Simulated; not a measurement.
Results of PBE-D4 (PAW) for anti-La2O3-type Mg3Sb2.

Settings: plane-wave cutoff 520 eV, 12×12×6 k mesh (along the axes of the cell as run), Fermi–Dirac smearing 0.01 eV, scalar-relativistic PAW data made under PBE.

Cell (relaxed at this level):

```cif
data_Mg3Sb2
_chemical_formula_sum 'Mg3 Sb2'
_space_group_name_H-M_alt 'P-3m1'
_space_group_IT_number 164
_space_group_name_Hall '-P 3 2"'
_cell_length_a 4.53537
_cell_length_b 4.53537
_cell_length_c 7.17001
_cell_angle_alpha 90.000
_cell_angle_beta 90.000
_cell_angle_gamma 120.000
loop_
_atom_site_label
_atom_site_type_symbol
_atom_site_symmetry_multiplicity
_atom_site_Wyckoff_symbol
_atom_site_fract_x
_atom_site_fract_y
_atom_site_fract_z
_atom_site_occupancy
Mg1 Mg 1 a 0.00000 0.00000 0.00000 1
Mg2 Mg 2 d 0.66667 0.33333 0.36820 1
Sb1 Sb 2 d 0.33333 0.66667 0.22384 1
```

Problem. Predict the band gap and smallest direct gap on the k points sampled.

Solution. 
- band gap = 0.13 eV
- smallest direct gap on the k points sampled = 1.22 eV

Spin–orbit coupling is not included; it can close the smallest gap of 0.13 eV.

Static lattice: no zero-point or thermal effects.

It cost roughly 14 core-minutes of CPU time.

The program is a quantum-chemistry and plane-wave code.
